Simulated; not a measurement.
Rock-salt YN was calculated with PBEsol (plane waves, PAW).

Numerical settings: plane-wave cutoff 500 eV, 10×14×1 k mesh (along the axes of the cell as run), Fermi–Dirac smearing 0.05 eV, scalar-relativistic PAW data made under PBE.

Problem. Predict the surface energy of the (110) face and work function of the (110) face.

Solution. 
* **surface energy of the (110) face**: 2.33 J/m²
* **work function of the (110) face**: 2.69 eV

The slab of 16 atoms is relaxed and unreconstructed.

The computed numbers hold no vibrational or temperature effects.
